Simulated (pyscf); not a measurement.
# Multi-bond step: F–GeH₃ + water (H₂O) → germylene (GeH₂) [singlet] + hydrogen fluoride (HF) + water (H₂O)

Gas phase, singlet surface, charge 0. Bonds broken: Ge1–F2, Ge1–H3, O6–H7. Bonds formed: F2–H7, H3–O6. Optimised with ωB97X-D3(BJ)/def2-SVP in PySCF. MP2 and CC: frozen core, UHF for open shells. ΔMP2 is the change of the MP2 total energy from the triple- to the quadruple-zeta basis.

Transition state (Å):

```xyz
8

Ge     0.8651    -1.1091     0.1037
F      0.0054     0.6368     0.0864
H     -0.4384    -1.0467     1.5922
H      0.6592    -1.4889    -1.3929
H      2.3484    -0.6240     0.0836
O     -1.1125    -0.2220     1.9626
H     -0.7612     0.3916     1.1420
H     -0.6892     0.1197     2.7663
```

One imaginary mode, 766i cm⁻¹; descent along it reached the two sides named, in the forms told below.

```tsv
bond	change	reactant side (Å)	saddle	product side
Ge1–F2	breaks	1.767	1.946	2.178
Ge1–H3	breaks	1.526	1.980	2.7
O6–H7	breaks	0.969	1.083	1.473
F2–H7	forms	1.957	1.327	0.991
H3–O6	forms	2.9	1.128	0.978
```

Electronic energies relative to the separated reactants (kcal/mol):

```csv
level,barrier,reaction energy,reverse barrier
ωB97X-D3(BJ)/def2-TZVP,39.1,+56.9,-17.8
PBE/def2-TZVP,28.0,+52.4,-24.4
r²SCAN/def2-TZVP,32.6,+58.4,-25.7
B3LYP-D3(BJ)/def2-TZVP,34.1,+51.8,-17.7
PBE0-D3(BJ)/def2-TZVP,33.3,+54.8,-21.5
M06-2X/def2-TZVP,38.9,+56.4,-17.5
ωB97M-D3(BJ)/def2-TZVP,36.8,+51.8,-15.0
HF/def2-TZVP,59.0,+53.4,5.6
MP2/def2-QZVPP,40.5,+56.0,-15.5
CCSD/def2-TZVPP,44.0,+53.1,-9.1
CCSD(T)/def2-TZVPP,41.0,+53.7,-12.8
CCSD(T)/def2-TZVPP + ΔMP2(QZVPP),40.8,+52.7,-11.9
```

With CCSD(T)/def2-TZVPP + ΔMP2(QZVPP) energies and thermal terms (ideal gas, 1 atm, RRHO with modes under 100 cm⁻¹ raised to 100, one conformer, R ln 2 for chiral ones without a mode under 150 cm⁻¹), in kcal/mol:

| T (K) | ΔH‡ | ΔG‡ | ΔH | ΔG |
|---|---|---|---|---|
| 298 | 40.1 | 49.7 | +51.2 | +41.0 |
| 600 | 40.0 | 59.4 | +51.5 | +30.6 |
| 900 | 40.5 | 69.1 | +51.0 | +20.2 |
| 1200 | 41.2 | 78.5 | +50.2 | +10.0 |

On the reactant side the descent ends in a complex, 5.2 kcal/mol under the separated species and 44.3 kcal/mol under the saddle at ωB97X-D3(BJ)/def2-TZVP. On the product side the descent ends in an adduct with a F–Ge contact, 24.2 kcal/mol under the separated species and 6.4 kcal/mol under the saddle at ωB97X-D3(BJ)/def2-TZVP. At ωB97X-D3(BJ)/def2-TZVP, PBE, B3LYP-D3(BJ), PBE0-D3(BJ), M06-2X, ωB97M-D3(BJ)/def2-TZVP, MP2, CCSD, CCSD(T), CCSD(T) the saddle lies under the separated products, which points to a path from their complex (located at ωB97X-D3(BJ) alone), and parting the products costs more than the saddle. At r²SCAN the saddle geometry also lies under the separated products; whether a barrier from their adduct remains there was not tested. What is counted as broken (F–Ge) persists as a longer contact in the product adduct; parting that adduct is a step of its own. The same reactants have a lower exit, to HO–GeH₃ + HF (barrier +19.7 kcal/mol at ωB97M-D3(BJ)/def2-TZVP, against +36.8 kcal/mol here). This is the saddle that the search found; another between the same sides may lie lower. The CCSD(T) − MP2 part came from the unnamed code, without density fitting, on the same reference. The frozen core leaves the outer d or s,p core shells of the metals and heavy elements correlated in the MP2 and CC values, and def2-TZVPP describes them poorly, which can shift differences by a few kcal/mol. Elements up to Kr have no core potential and no relativistic terms here.
